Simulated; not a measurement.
Job for the program: R-wB97M-V/def2-TZVPPD on COS (SMILES O=C=S) with ghost functions, monomers drawn apart or pushed together. Files ending in .json are basis or fitting sets from the Basis Set Exchange.

Input:
```yaml
crystal:
  periodic: [false, false, false]
  atoms:
    - {symbol: O, position_ang: [1.17584103, 0.98156597, 5.33607536]}
    - {symbol: C, position_ang: [0.39921181, 0.19967756, 5.68385836]}
    - {symbol: S, position_ang: [-0.64007589, -0.84681123, 6.19665176]}
basis:
  gaussian:
    orbitals: def2-TZVPPD.json
    ghost_atoms:
      - {symbol: N, position_ang: [0.08141715, -0.08459136, 0.02662002]}
      - {symbol: H, position_ang: [0.71660553, 0.69713029, -0.08731696]}
      - {symbol: H, position_ang: [0.50144824, -0.88624045, -0.42973354]}
      - {symbol: H, position_ang: [-0.76990162, 0.13822243, -0.47619660]}
hamiltonian:
  xc: {name: wB97M-V}
scf: {lower_state_search: off}
```

Output:

```
WARN dft: RAYON_NUM_THREADS=2 ignored (pool sized by the plan → 2); use --threads N
Functional definition: wB97M-V
these checks for a lower state are left out or cut short: stability, starts, cluster_reference, orbital_swaps, neighbouring_geometries, increment
integrals: 0.14 GiB planned
1009 factors; their error is unknown
integrals: 0.17 GiB planned
271 factors; integrals over basis functions are off by at most 4.6e-5 eV
mean field: 1.11 GiB planned
mean field evaluation 1: about -13917.7450 eV, gradient 3.7e1 eV
mean field evaluation 2: about -13914.5879 eV, gradient 5.8e1 eV
mean field evaluation 4: about -13920.0513 eV, gradient 1.0e0 eV
mean field evaluation 8: about -13920.0557 eV, gradient 2.0e-2 eV
mean field evaluation 16: about -13920.0764 eV, gradient 2.8e-6 eV
mean field -13920.07636205 eV, -511.5533709385 hartree, gradient 2.8e-6 eV, S^2 0.000000; 0 other end points of the search recorded, 0 dependent functions left out
reference -13920.07642712 eV, -511.5533733300 hartree; 15, 15 occupied and 201, 201 virtual orbitals, 1009 factors
Total energy: -13920.07642712 eV, -511.5533733300 hartree
Checks for a lower state left out: stability, starts, cluster_reference, orbital_swaps, neighbouring_geometries, increment
```

Self-consistency was reached.

Cost: very roughly 8 core-seconds.
